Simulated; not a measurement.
Input file for the program: U-B3LYP/cc-pV(T+d)Z on H2S (SMILES S), a point of a bond scan (R = 1.477 Å). Files ending in .json are basis or fitting sets from the Basis Set Exchange.

Input:
```yaml
crystal:
  periodic: [false, false, false]
  atoms:
    - {symbol: S, position_ang: [-0.00036763, 0.10310938, 0.00000000]}
    - {symbol: H, position_ang: [-1.06400241, -0.92147880, 0.00000000]}
    - {symbol: H, position_ang: [0.97319039, -0.82141573, 0.00000000]}
basis:
  gaussian:
    orbitals: cc-pV_T+d_Z.json
hamiltonian:
  xc: {name: B3LYP}
magnetization: {spin_polarized: true, initial_magnetization: 0}
```

It printed:

```
WARN dft: RAYON_NUM_THREADS=2 ignored (pool sized by the plan → 2); use --threads N
Functional definition: B3LYP
integrals: 0.01 GiB planned
421 factors; their error is unknown
mean field: 0.16 GiB planned
mean field evaluation 1: about -10868.4697 eV, gradient 8.7e0 eV
mean field evaluation 2: about -10868.5113 eV, gradient 9.2e0 eV
mean field evaluation 4: about -10868.9294 eV, gradient 3.5e-1 eV
mean field evaluation 8: about -10868.9329 eV, gradient 6.0e-3 eV
mean field -10868.93292325 eV, -399.4259177020 hartree, gradient 4.8e-5 eV, S^2 0.000000; 0 other end points of the search recorded, 0 dependent functions left out
reference -10868.93308952 eV, -399.4259238125 hartree; 9, 9 occupied and 58, 58 virtual orbitals, 421 factors
Total energy: -10868.93308952 eV, -399.4259238125 hartree
```

Self-consistency was reached.

Cost: very roughly 1.0 core-seconds.
